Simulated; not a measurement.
# C₂H₃N with the probe H2O: a probe moved round a molecule

Aim: map the energy of C₂H₃N (SMILES C1=CN1) with the probe H2O over two coordinates, and find its wells, ridges and stiffness.

Program: an electronic-structure code. Level of theory: RKS PBE0-D4/def2-SVPD. These are calculated values, not measurements.

### Step 1. Starting geometry

6 atoms, charge 0, spin multiplicity 1.

Atoms are counted from 1 here; the program's logs count them from 0.

Bond lengths: C1–C2 1.291 Å, C1–N3 1.517 Å, C1–H4 1.091 Å, C2–N3 1.517 Å, C2–H5 1.091 Å, N3–H6 1.038 Å. Angles: C2–C1–N3 64.8°, C2–C1–H4 156.4°, N3–C1–H4 138.1°, C1–C2–N3 64.8°, C1–C2–H5 156.4°, N3–C2–H5 138.1°, C1–N3–C2 50.4°, C1–N3–H6 108.0°, C2–N3–H6 108.0°.

Geometry (Å):

```xyz
6
C2H3N
C    -0.6832   -0.2131   -0.2498
C     0.4736    0.2980   -0.5113
N     0.0729    0.3219    0.9516
H    -1.6726   -0.6149   -0.4743
H     1.2754    0.6877   -1.1404
H     0.5339   -0.4797    1.4242
```

This geometry comes from a loose relaxation at PBE in a small basis, which is not shown.

### Step 2. The minimum at this level

File input.yaml:

```yaml
crystal:
  periodic: [false, false, false]
  atoms:
    - { symbol: C, position_ang: [-0.683216, -0.213086, -0.249831] }
    - { symbol: C, position_ang: [0.473626, 0.298024, -0.511252] }
    - { symbol: "N", position_ang: [0.072853, 0.321945, 0.951617] }
    - { symbol: H, position_ang: [-1.672559, -0.614895, -0.474298] }
    - { symbol: H, position_ang: [1.275439, 0.687683, -1.14045] }
    - { symbol: H, position_ang: [0.533856, -0.479681, 1.424214] }
basis:
  gaussian: { orbitals: def2-SVPD }
hamiltonian:
  xc: pbe0
  dispersion: d4
output:
  forces: true
relax:
  f_tol: 0.003
  max_steps: 120
```

The run is started by

```console
> dft run input.yaml --threads 1 --pin off --max-ram 2560MiB --backend cpu --events-out ev --progress --plain --runs-dir out
```

Output, shortened:

```text
Warning: RAYON_NUM_THREADS=1 ignored (pool sized by the plan → 1); use --threads N
[...]
Functional definition: PBE0
[...]
705 factors; their error is unknown
[...]
mean field -3602.13633454 eV, -132.3760686787 hartree, gradient 5.5e-5 eV, S^2 0.000000; 0 other end points of the search recorded, 0 dependent functions left out
[...]
reference -3602.13635782 eV, -132.3760695343 hartree; 11, 11 occupied and 73, 73 virtual orbitals, 705 factors
relax step   1: F+E_penalty+E_count = -3602.19277027 eV  Δ(F+E_penalty+E_count) = +0.000e0 eV  max|allowed force component| = 7.408e-1 eV/Å  Δτ_max = 0.0000 Å  (26 SCF iters, accepted)
[...]
relax step   6: F+E_penalty+E_count = -3602.21340039 eV  Δ(F+E_penalty+E_count) = -2.416e-5 eV  max|allowed force component| = 6.683e-3 eV/Å  Δτ_max = 0.0017 Å  (31 SCF iters, accepted)
[...]
relax step   7: F+E_penalty+E_count = -3602.21340690 eV  Δ(F+E_penalty+E_count) = -6.510e-6 eV  max|allowed force component| = 1.423e-3 eV/Å  Δτ_max = 0.0008 Å  (31 SCF iters, accepted)
705 factors; their error is unknown
[...]
mean field -3602.15690111 eV, -132.3768244860 hartree, gradient 9.8e-6 eV, S^2 0.000000; 1 other end points of the search recorded, 0 dependent functions left out
[...]
reference -3602.15692412 eV, -132.3768253318 hartree; 11, 11 occupied and 73, 73 virtual orbitals, 705 factors
Total energy: -3602.21342991 eV, -132.3789018813 hartree
Atom 0 at    -0.674622    -0.215445    -0.246438 Å, force    -0.000513     0.000201     0.000686 eV/Å
Atom 1 at     0.471359     0.290910    -0.505421 Å, force     0.000451     0.000586     0.000407 eV/Å
Atom 2 at     0.072956     0.313711     0.936163 Å, force     0.000760    -0.001423     0.000798 eV/Å
Atom 3 at    -1.660227    -0.604688    -0.469398 Å, force     0.000369    -0.000013    -0.001003 eV/Å
Atom 4 at     1.262532     0.686736    -1.129927 Å, force    -0.000585    -0.000433    -0.000774 eV/Å
Atom 5 at     0.528001    -0.471235     1.415021 Å, force    -0.000483     0.001082    -0.000114 eV/Å
Dipole moment:     0.056677    -0.272806    -0.282584 e Å
```

Run time: 13 s. Hardware: 1 thread of Arm Neoverse V1, shared host; peak memory 0.13 GiB.

Relaxation path:

```
step  energy from step 1 (eV)  largest force component (eV/Å)
   1                   0.0000                          0.7408
   2                  -0.0173                          0.3567
   3                  -0.0205                          0.0493
   4                  -0.0198                          0.1736
   5                  -0.0206                          0.0097
   6                  -0.0206                          0.0067
   7                  -0.0206                          0.0014
```

Close pairs (by a distance rule), those that changed most:

| bond | before (Å) | after (Å) | change (Å) |
| --- | --- | --- | --- |
| C1–N3 | 1.517 | 1.496 | -0.021 |
| C2–N3 | 1.517 | 1.496 | -0.021 |
| N3–H6 | 1.038 | 1.026 | -0.013 |
| C1–C2 | 1.291 | 1.279 | -0.012 |
| C1–H4 | 1.091 | 1.083 | -0.008 |
| C2–H5 | 1.091 | 1.083 | -0.008 |

### Step 3. Reference run: H2O, relaxed

File input.yaml:

```yaml
crystal:
  periodic: [false, false, false]
  atoms:
    - { symbol: H, position_ang: [-0.004442, 0.0, -0.009228] }
    - { symbol: O, position_ang: [-0.003186, 0.0, 0.962675] }
    - { symbol: H, position_ang: [0.937628, 0.0, 1.206553] }
basis:
  gaussian: { orbitals: def2-SVPD }
hamiltonian:
  xc: pbe0
  dispersion: d4
output:
  forces: true
relax:
  f_tol: 0.003
  max_steps: 120
```

The run is started by

```console
> dft run input.yaml --threads 1 --pin off --max-ram 2560MiB --backend cpu --events-out ev --progress --plain --runs-dir out
```

Output, shortened:

```text
Warning: RAYON_NUM_THREADS=1 ignored (pool sized by the plan → 1); use --threads N
[...]
[... 1 set-up line as earlier in the session ...]
[...]
313 factors; their error is unknown
[...]
mean field -2076.10461608 eV, -76.2954374066 hartree, gradient 1.1e-5 eV, S^2 0.000000; 0 other end points of the search recorded, 0 dependent functions left out
[...]
reference -2076.10463952 eV, -76.2954382683 hartree; 5, 5 occupied and 34, 34 virtual orbitals, 313 factors
relax step   1: F+E_penalty+E_count = -2076.10891146 eV  Δ(F+E_penalty+E_count) = +0.000e0 eV  max|allowed force component| = 5.578e-1 eV/Å  Δτ_max = 0.0000 Å  (22 SCF iters, accepted)
[...]
relax step   3: F+E_penalty+E_count = -2076.11515811 eV  Δ(F+E_penalty+E_count) = -4.078e-4 eV  max|allowed force component| = 2.174e-2 eV/Å  Δτ_max = 0.0020 Å  (27 SCF iters, accepted)
[...]
relax step   4: F+E_penalty+E_count = -2076.11520536 eV  Δ(F+E_penalty+E_count) = -4.725e-5 eV  max|allowed force component| = 1.093e-4 eV/Å  Δτ_max = 0.0015 Å  (19 SCF iters, accepted)
313 factors; their error is unknown
mean field -2076.11094625 eV, -76.2956700362 hartree, gradient 6.2e-6 eV, S^2 0.000000; 1 other end points of the search recorded, 0 dependent functions left out
[...]
reference -2076.11096972 eV, -76.2956708985 hartree; 5, 5 occupied and 34, 34 virtual orbitals, 313 factors
Total energy: -2076.11522883 eV, -76.2958274180 hartree
Atom 0 at    -0.003410     0.000000    -0.002308 Å, force    -0.000036     0.000000     0.000066 eV/Å
Atom 1 at     0.002225    -0.000000     0.958483 Å, force     0.000109    -0.000000    -0.000085 eV/Å
Atom 2 at     0.931185     0.000000     1.203826 Å, force    -0.000073     0.000000     0.000018 eV/Å
Dipole moment:     0.311213     0.000000    -0.241148 e Å
```

It took 1.4 s on 1 thread of Arm Neoverse V1, shared host; peak memory 0.081 GiB.

Along the way:

```csv
step,energy from step 1 (eV),largest force component (eV/Å)
1,0.0000,0.5578
2,-0.0058,0.1588
3,-0.0062,0.0217
4,-0.0063,0.0001
```

Distances of close pairs at the start and the end, largest changes first:

```csv
bond,before (Å),after (Å),change (Å)
O2–H3,0.972,0.961,-0.011
H1–O2,0.972,0.961,-0.011
```

### Step 4. The grid

The probe is moved over a plane parallel to the molecule's main plane, 2.66 Å above it (x and y are the axes of that plane, centred on the molecule).

First coordinate, x of the probe's H atom: 15 values from −2.94 Å. Second coordinate, y of the probe's H atom: 15 values from −2.94 Å.

Nothing else is relaxed (molecule and probe rigid, the probe upright with H nearest the plane). Energies count from molecule and probe far apart, each relaxed in its own basis (no counterpoise correction). Points are written as (first, second).

The probe H2O moves over a plane: parallel to the molecule's main plane, 2.66 Å above it. The molecule is turned into the frame of its main axes, as the inputs below show.

Below, 3 of the grid's runs; all are launched alike.

### Step 5. Point (1.26 Å, 0.00 Å)

File input.yaml:

```yaml
crystal:
  periodic: [false, false, false]
  atoms:
    - { symbol: C, position_ang: [0.450715, -0.639672, 1.0e-06] }
    - { symbol: C, position_ang: [0.450699, 0.639679, 1.0e-06] }
    - { symbol: "N", position_ang: [-0.901414, -7.0e-06, -1.0e-06] }
    - { symbol: H, position_ang: [0.873793, -1.631448, -0.10012] }
    - { symbol: H, position_ang: [0.873761, 1.631464, -0.100115] }
    - { symbol: H, position_ang: [-1.26464, -1.6e-05, 0.959467] }
    - { symbol: H, position_ang: [1.26, 0.0, 2.66] }
    - { symbol: O, position_ang: [1.26, 0.0, 3.620808] }
    - { symbol: H, position_ang: [2.187506, 0.0, 3.871594] }
basis:
  gaussian: { orbitals: def2-SVPD }
hamiltonian:
  xc: pbe0
  dispersion: d4
output:
  forces: true
```

The run is started by

```console
> dft run input.yaml --threads 1 --pin off --max-ram 2560MiB --backend cpu --events-out ev --progress --plain --runs-dir out
```

Output, shortened:

```text
Warning: RAYON_NUM_THREADS=1 ignored (pool sized by the plan → 1); use --threads N
[...]
[... 1 set-up line as earlier in the session ...]
[...]
1018 factors; their error is unknown
[...]
mean field -5678.35624237 eV, -208.6757429791 hartree, gradient 8.4e-6 eV, S^2 0.000000; 0 other end points of the search recorded, 0 dependent functions left out
[...]
reference -5678.35627739 eV, -208.6757442658 hartree; 16, 16 occupied and 107, 107 virtual orbitals, 1018 factors
Total energy: -5678.43799158 eV, -208.6787472072 hartree
Atom 0 at     0.450715    -0.639672     0.000001 Å, force    -0.042117    -0.165881     0.063549 eV/Å
Atom 1 at     0.450699     0.639679     0.000001 Å, force    -0.042042     0.165950     0.063577 eV/Å
Atom 2 at    -0.901414    -0.000007    -0.000001 Å, force     0.110448    -0.000050     0.039155 eV/Å
Atom 3 at     0.873793    -1.631448    -0.100120 Å, force     0.004307    -0.010757    -0.015483 eV/Å
Atom 4 at     0.873761     1.631464    -0.100115 Å, force     0.004283     0.010715    -0.015478 eV/Å
Atom 5 at    -1.264640    -0.000016     0.959467 Å, force    -0.016027     0.000022    -0.032774 eV/Å
Atom 6 at     1.260000     0.000000     2.660000 Å, force     0.006786     0.000000    -0.174563 eV/Å
Atom 7 at     1.260000     0.000000     3.620808 Å, force    -0.011030    -0.000000     0.074027 eV/Å
Atom 8 at     2.187506     0.000000     3.871594 Å, force    -0.014607     0.000000    -0.002009 eV/Å
Dipole moment:     0.587023     0.000003    -0.064611 e Å
```

It took 3.5 s on 1 thread of Arm Neoverse V1, shared host; peak memory 0.2 GiB.

On the map this point reads −2.52 kcal/mol.

### Step 6. Point (−2.10 Å, −0.84 Å)

Changes to input.yaml since step 5:

```diff
@@ -9,5 +9,5 @@
     - { symbol: H, position_ang: [-1.26464, -1.6e-05, 0.959467] }
-    - { symbol: H, position_ang: [1.26, 0.0, 2.66] }
-    - { symbol: O, position_ang: [1.26, 0.0, 3.620808] }
-    - { symbol: H, position_ang: [2.187506, 0.0, 3.871594] }
+    - { symbol: H, position_ang: [-2.1, -0.84, 2.66] }
+    - { symbol: O, position_ang: [-2.1, -0.84, 3.620808] }
+    - { symbol: H, position_ang: [-1.172494, -0.84, 3.871594] }
 basis:
```

The run is started by

```console
> dft run input.yaml --threads 1 --pin off --max-ram 2560MiB --backend cpu --events-out ev --progress --plain --runs-dir out
```

Output, shortened:

```text
Warning: RAYON_NUM_THREADS=1 ignored (pool sized by the plan → 1); use --threads N
[...]
[... 1 set-up line as earlier in the session ...]
[...]
1018 factors; their error is unknown
[...]
mean field -5678.25989679 eV, -208.6722023444 hartree, gradient 2.4e-5 eV, S^2 0.000000; 0 other end points of the search recorded, 0 dependent functions left out
[...]
reference -5678.25993105 eV, -208.6722036031 hartree; 16, 16 occupied and 107, 107 virtual orbitals, 1018 factors
Total energy: -5678.33620486 eV, -208.6750066142 hartree
Atom 0 at     0.450715    -0.639672     0.000001 Å, force     0.005367    -0.006125    -0.003664 eV/Å
Atom 1 at     0.450699     0.639679     0.000001 Å, force    -0.004856    -0.000203     0.027991 eV/Å
Atom 2 at    -0.901414    -0.000007    -0.000001 Å, force     0.033210    -0.047320    -0.062832 eV/Å
Atom 3 at     0.873793    -1.631448    -0.100120 Å, force     0.000023    -0.004163    -0.008586 eV/Å
Atom 4 at     0.873761     1.631464    -0.100115 Å, force    -0.013207     0.000042    -0.001227 eV/Å
Atom 5 at    -1.264640    -0.000016     0.959467 Å, force    -0.009132     0.085169     0.039948 eV/Å
Atom 6 at    -2.100000    -0.840000     2.660000 Å, force    -0.050337    -0.045317    -0.015381 eV/Å
Atom 7 at    -2.100000    -0.840000     3.620808 Å, force     0.027118     0.022853     0.011179 eV/Å
Atom 8 at    -1.172494    -0.840000     3.871594 Å, force     0.011815    -0.004935     0.012572 eV/Å
Dipole moment:     0.661855     0.013480    -0.040040 e Å
```

Wall time 3.4 s (1 thread of Arm Neoverse V1, shared host); peak memory 0.2 GiB.

On the map this point reads −0.17 kcal/mol.

### Step 7. Point (−1.26 Å, 0.42 Å)

Changes to input.yaml since step 6:

```diff
@@ -9,5 +9,5 @@
     - { symbol: H, position_ang: [-1.26464, -1.6e-05, 0.959467] }
-    - { symbol: H, position_ang: [-2.1, -0.84, 2.66] }
-    - { symbol: O, position_ang: [-2.1, -0.84, 3.620808] }
-    - { symbol: H, position_ang: [-1.172494, -0.84, 3.871594] }
+    - { symbol: H, position_ang: [-1.26, 0.42, 2.66] }
+    - { symbol: O, position_ang: [-1.26, 0.42, 3.620808] }
+    - { symbol: H, position_ang: [-0.332494, 0.42, 3.871594] }
 basis:
```

The run is started by

```console
> dft run input.yaml --threads 1 --pin off --max-ram 2560MiB --backend cpu --events-out ev --progress --plain --runs-dir out
```

Output, shortened:

```text
Warning: RAYON_NUM_THREADS=1 ignored (pool sized by the plan → 1); use --threads N
[...]
[... 1 set-up line as earlier in the session ...]
[...]
1018 factors; their error is unknown
[...]
mean field -5678.23289059 eV, -208.6712098847 hartree, gradient 5.9e-5 eV, S^2 0.000000; 0 other end points of the search recorded, 0 dependent functions left out
[...]
reference -5678.23292425 eV, -208.6712111217 hartree; 16, 16 occupied and 107, 107 virtual orbitals, 1018 factors
Total energy: -5678.31562973 eV, -208.6742504919 hartree
Atom 0 at     0.450715    -0.639672     0.000001 Å, force    -0.001755    -0.017207     0.023831 eV/Å
Atom 1 at     0.450699     0.639679     0.000001 Å, force     0.009721     0.023911    -0.012614 eV/Å
Atom 2 at    -0.901414    -0.000007    -0.000001 Å, force     0.104019     0.039074    -0.074408 eV/Å
Atom 3 at     0.873793    -1.631448    -0.100120 Å, force    -0.014500    -0.004255    -0.002173 eV/Å
Atom 4 at     0.873761     1.631464    -0.100115 Å, force    -0.004341     0.007584    -0.008530 eV/Å
Atom 5 at    -1.264640    -0.000016     0.959467 Å, force    -0.112257    -0.090060    -0.043554 eV/Å
Atom 6 at    -1.260000     0.420000     2.660000 Å, force     0.004667     0.047473     0.049072 eV/Å
Atom 7 at    -1.260000     0.420000     3.620808 Å, force    -0.003513    -0.005379     0.075352 eV/Å
Atom 8 at    -0.332494     0.420000     3.871594 Å, force     0.017959    -0.001140    -0.006976 eV/Å
Dipole moment:     0.665132    -0.012616    -0.063618 e Å
```

Wall time 3.6 s (1 thread of Arm Neoverse V1, shared host); peak memory 0.2 GiB.

That is 0.30 kcal/mol from the zero.

### Step 8. The map

120 points were computed, 105 more follow by symmetry. Energies in kcal/mol, from molecule and probe far apart, each relaxed in its own basis (no counterpoise correction):

```
y of the probe's H atom (Å) ↓, x of the probe's H atom (Å) →  −2.94  −2.52  −2.10  −1.68  −1.26  −0.84  −0.42   0.00   0.42   0.84   1.26   1.68   2.10   2.52   2.94
                                                        2.94  −0.17  −0.21  −0.26  −0.29  −0.31  −0.31  −0.28  −0.23  −0.18  −0.13  −0.09  −0.06  −0.04  −0.02  −0.01
                                                        2.52  −0.24  −0.31  −0.39  −0.45  −0.49  −0.50  −0.48  −0.43  −0.38  −0.33  −0.28  −0.23  −0.18  −0.13  −0.09
                                                        2.10  −0.32  −0.40  −0.49  −0.58  −0.64  −0.68  −0.69  −0.68  −0.65  −0.61  −0.55  −0.48  −0.39  −0.29  −0.21
                                                        1.68  −0.36  −0.44  −0.52  −0.60  −0.69  −0.78  −0.87  −0.94  −0.99  −1.00  −0.95  −0.83  −0.67  −0.51  −0.37
                                                        1.26  −0.37  −0.40  −0.41  −0.44  −0.54  −0.71  −0.93  −1.17  −1.38  −1.48  −1.44  −1.26  −1.01  −0.76  −0.54
                                                        0.84  −0.34  −0.28  −0.17  −0.10  −0.17  −0.44  −0.86  −1.33  −1.74  −1.98  −1.96  −1.72  −1.36  −1.00  −0.71
                                                        0.42  −0.30  −0.17   0.07   0.30   0.30  −0.08  −0.72  −1.42  −2.02  −2.37  −2.37  −2.07  −1.62  −1.18  −0.82
                                                        0.00  −0.29  −0.12   0.18   0.48   0.51   0.09  −0.65  −1.45  −2.12  −2.52  −2.52  −2.20  −1.72  −1.25  −0.87
                                                       −0.42  −0.30  −0.17   0.07   0.30   0.30  −0.08  −0.72  −1.42  −2.02  −2.37  −2.37  −2.07  −1.62  −1.18  −0.82
                                                       −0.84  −0.34  −0.28  −0.17  −0.10  −0.17  −0.44  −0.86  −1.33  −1.74  −1.98  −1.96  −1.72  −1.36  −1.00  −0.71
                                                       −1.26  −0.37  −0.40  −0.41  −0.44  −0.54  −0.71  −0.93  −1.17  −1.38  −1.48  −1.44  −1.26  −1.01  −0.76  −0.54
                                                       −1.68  −0.36  −0.44  −0.52  −0.60  −0.69  −0.78  −0.87  −0.94  −0.99  −1.00  −0.95  −0.83  −0.67  −0.51  −0.37
                                                       −2.10  −0.32  −0.40  −0.49  −0.58  −0.64  −0.68  −0.69  −0.68  −0.65  −0.61  −0.55  −0.48  −0.39  −0.29  −0.21
                                                       −2.52  −0.24  −0.31  −0.39  −0.45  −0.49  −0.50  −0.48  −0.43  −0.38  −0.33  −0.28  −0.23  −0.18  −0.13  −0.09
                                                       −2.94  −0.17  −0.21  −0.26  −0.29  −0.31  −0.31  −0.28  −0.23  −0.18  −0.13  −0.09  −0.06  −0.04  −0.02  −0.01
```

On the same grid, largest force on an atom (eV/Å):

```tsv
y of the probe's H atom (Å) ↓, x of the probe's H atom (Å) →	−2.94	−2.52	−2.10	−1.68	−1.26	−0.84	−0.42	0.00	0.42	0.84	1.26	1.68	2.10	2.52	2.94
2.94	0.027	0.030	0.033	0.035	0.035	0.040	0.045	0.050	0.052	0.051	0.047	0.039	0.031	0.023	0.019
2.52	0.036	0.041	0.044	0.044	0.042	0.050	0.058	0.065	0.070	0.069	0.063	0.054	0.043	0.032	0.025
2.10	0.047	0.056	0.063	0.067	0.066	0.061	0.073	0.085	0.093	0.094	0.087	0.074	0.059	0.044	0.034
1.68	0.057	0.070	0.084	0.095	0.100	0.093	0.089	0.108	0.123	0.128	0.118	0.100	0.078	0.058	0.045
1.26	0.064	0.080	0.100	0.120	0.135	0.133	0.113	0.131	0.157	0.166	0.155	0.129	0.099	0.073	0.056
0.84	0.064	0.076	0.095	0.123	0.158	0.173	0.152	0.147	0.183	0.197	0.184	0.153	0.117	0.085	0.067
0.42	0.064	0.079	0.114	0.140	0.150	0.198	0.185	0.148	0.189	0.207	0.194	0.162	0.125	0.093	0.074
0.00	0.067	0.086	0.127	0.158	0.154	0.202	0.197	0.162	0.178	0.192	0.183	0.154	0.120	0.096	0.076
−0.42	0.064	0.079	0.114	0.140	0.150	0.198	0.185	0.148	0.189	0.207	0.194	0.162	0.125	0.093	0.074
−0.84	0.064	0.076	0.095	0.123	0.158	0.173	0.152	0.147	0.183	0.197	0.184	0.153	0.117	0.085	0.067
−1.26	0.064	0.080	0.100	0.120	0.135	0.133	0.113	0.131	0.157	0.166	0.155	0.129	0.099	0.073	0.056
−1.68	0.057	0.070	0.084	0.095	0.100	0.093	0.089	0.108	0.123	0.128	0.118	0.100	0.078	0.058	0.045
−2.10	0.047	0.056	0.063	0.067	0.066	0.061	0.073	0.085	0.093	0.094	0.087	0.074	0.059	0.044	0.034
−2.52	0.036	0.041	0.044	0.044	0.042	0.050	0.058	0.065	0.070	0.069	0.063	0.054	0.043	0.032	0.025
−2.94	0.027	0.030	0.033	0.035	0.035	0.040	0.045	0.050	0.052	0.051	0.047	0.039	0.031	0.023	0.019
```

The dipole moment (D) at each point:

| y of the probe's H atom (Å) ↓, x of the probe's H atom (Å) → | −2.94 | −2.52 | −2.10 | −1.68 | −1.26 | −0.84 | −0.42 | 0.00 | 0.42 | 0.84 | 1.26 | 1.68 | 2.10 | 2.52 | 2.94 |
| --- | --- | --- | --- | --- | --- | --- | --- | --- | --- | --- | --- | --- | --- | --- | --- |
| 2.94 | 3.06 | 3.05 | 3.05 | 3.04 | 3.03 | 3.02 | 3.00 | 2.99 | 2.98 | 2.98 | 2.97 | 2.97 | 2.98 | 2.99 | 3.00 |
| 2.52 | 3.07 | 3.07 | 3.06 | 3.05 | 3.04 | 3.02 | 3.01 | 2.99 | 2.98 | 2.96 | 2.95 | 2.95 | 2.96 | 2.97 | 2.98 |
| 2.10 | 3.09 | 3.09 | 3.08 | 3.07 | 3.06 | 3.04 | 3.02 | 3.00 | 2.97 | 2.95 | 2.93 | 2.93 | 2.93 | 2.95 | 2.96 |
| 1.68 | 3.11 | 3.11 | 3.11 | 3.10 | 3.08 | 3.06 | 3.03 | 3.00 | 2.97 | 2.93 | 2.91 | 2.90 | 2.90 | 2.92 | 2.94 |
| 1.26 | 3.13 | 3.14 | 3.14 | 3.14 | 3.12 | 3.09 | 3.05 | 3.01 | 2.97 | 2.92 | 2.88 | 2.87 | 2.87 | 2.90 | 2.92 |
| 0.84 | 3.16 | 3.17 | 3.19 | 3.19 | 3.17 | 3.13 | 3.07 | 3.02 | 2.96 | 2.91 | 2.86 | 2.84 | 2.85 | 2.87 | 2.91 |
| 0.42 | 3.17 | 3.20 | 3.22 | 3.23 | 3.21 | 3.16 | 3.09 | 3.03 | 2.96 | 2.90 | 2.84 | 2.82 | 2.83 | 2.86 | 2.90 |
| 0.00 | 3.18 | 3.21 | 3.24 | 3.25 | 3.23 | 3.17 | 3.10 | 3.03 | 2.96 | 2.89 | 2.84 | 2.81 | 2.82 | 2.85 | 2.89 |
| −0.42 | 3.17 | 3.20 | 3.22 | 3.23 | 3.21 | 3.16 | 3.09 | 3.03 | 2.96 | 2.90 | 2.84 | 2.82 | 2.83 | 2.86 | 2.90 |
| −0.84 | 3.16 | 3.17 | 3.19 | 3.19 | 3.17 | 3.13 | 3.07 | 3.02 | 2.96 | 2.91 | 2.86 | 2.84 | 2.85 | 2.87 | 2.91 |
| −1.26 | 3.13 | 3.14 | 3.14 | 3.14 | 3.12 | 3.09 | 3.05 | 3.01 | 2.97 | 2.92 | 2.88 | 2.87 | 2.87 | 2.90 | 2.92 |
| −1.68 | 3.11 | 3.11 | 3.11 | 3.10 | 3.08 | 3.06 | 3.03 | 3.00 | 2.97 | 2.93 | 2.91 | 2.90 | 2.90 | 2.92 | 2.94 |
| −2.10 | 3.09 | 3.09 | 3.08 | 3.07 | 3.06 | 3.04 | 3.02 | 3.00 | 2.97 | 2.95 | 2.93 | 2.93 | 2.93 | 2.95 | 2.96 |
| −2.52 | 3.07 | 3.07 | 3.06 | 3.05 | 3.04 | 3.02 | 3.01 | 2.99 | 2.98 | 2.96 | 2.95 | 2.95 | 2.96 | 2.97 | 2.98 |
| −2.94 | 3.06 | 3.05 | 3.05 | 3.04 | 3.03 | 3.02 | 3.00 | 2.99 | 2.98 | 2.98 | 2.97 | 2.97 | 2.98 | 2.99 | 3.00 |

### Step 9. Summary of results

| quantity | value |
| --- | --- |
| lowest point | (1.26 Å, 0.00 Å), −2.52 kcal/mol |
| highest computed point | (−1.26 Å, 0.00 Å), 3.03 kcal/mol above the lowest |
| largest force on an atom (eV/Å) | 0.019 at (2.94 Å, −2.94 Å) to 0.207 at (0.84 Å, −0.42 Å); 0.183 at the lowest point |
| dipole moment (D) | 2.81 at (1.68 Å, 0.00 Å) to 3.25 at (−1.68 Å, 0.00 Å); 2.84 at the lowest point |
| time for the whole task | 7.2 min on 1 thread, shared host |

The lowest computed point is at (1.26 Å, 0.00 Å), −2.52 kcal/mol from molecule and probe far apart, each relaxed in its own basis (no counterpoise correction). No other kind of well shows on this grid. The highest computed point, (−1.26 Å, 0.00 Å), lies 3.03 kcal/mol above the lowest. Near the minimum the curvatures are about 0.08 and 0.095 eV/Å² along the soft and the stiff direction. No counterpoise correction was made, so wells between separate parts tend to come out somewhat too deep.
